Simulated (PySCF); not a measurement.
Gas-phase reaction: 4 Al(CH3)2F = Al2H6 + 2 AlF2 + 2 C4H8 (1-butene) + 2 H

Energies from PySCF, thermal terms from the rigid-rotor harmonic-oscillator model, ideal gas at 1 bar. S°(298 K) at PBE0/def2-TZVP differs from the NASA 1993 table for C4H8 (1-butene) (-15 J/mol/K); whether the harmonic model or the table's entry is off was not settled. † marks an energy on the PBE0/def2-TZVP geometry and frequencies; other levels use their own. MP2 freezes the core. 6-31G* has spherical d functions here. Open shells (unrestricted): AlF2 (multiplicity 2), H (multiplicity 2); the rest are closed-shell singlets. B3LYP is the form with VWN-RPA correlation. Methyl groups turn as free rotors in Al(CH3)2F. Al(CH3)2F, Al2H6: computed as isolated molecules; such fragments, hydroxides, amides, oligomers or adducts are transient or little studied in the gas. MP2 isn't extrapolated to the basis-set limit; its ΔH°(298 K) is 1040.3 kJ in def2-SVP and 1096.4 kJ in def2-TZVPP. The harmonic model lacks anharmonicity and excited electronic states, which grow with temperature; levels with a mode under 35 cm⁻¹ are left out. Internal rotation in C4H8 (1-butene) is treated as a harmonic vibration of one conformer, which makes the entropy rough.

ΔH° and ΔS° at 298 K: B3LYP/def2-TZVP† 1098 kJ, 288 J/K; BLYP/def2-TZVP† 1072 kJ, 288 J/K; HF/6-31G* 892 kJ, 293 J/K; MP2/def2-SVP† 1040 kJ, 288 J/K; MP2/def2-TZVPP† 1096 kJ, 288 J/K.

### Question
With the heat capacities included, give log10 K (1 bar) at 500, 1000, 1800, 2000, 2500 K from B3LYP/def2-TZVP†, BLYP/def2-TZVP†, HF/6-31G*, MP2/def2-SVP†, MP2/def2-TZVPP†.

### Answer
| T (K) | B3LYP/def2-TZVP† | BLYP/def2-TZVP† | HF/6-31G* | MP2/def2-SVP† | MP2/def2-TZVPP† |
|---|---|---|---|---|---|
| 500 | -99.6 | -96.9 | -77.8 | -93.6 | -99.5 |
| 1000 | -42.0 | -40.6 | -30.9 | -39.0 | -41.9 |
| 1800 | -16.0 | -15.2 | -9.6 | -14.3 | -15.9 |
| 2000 | -12.7 | -12.0 | -6.9 | -11.2 | -12.6 |
| 2500 | -6.7 | -6.1 | -2.0 | -5.5 | -6.7 |
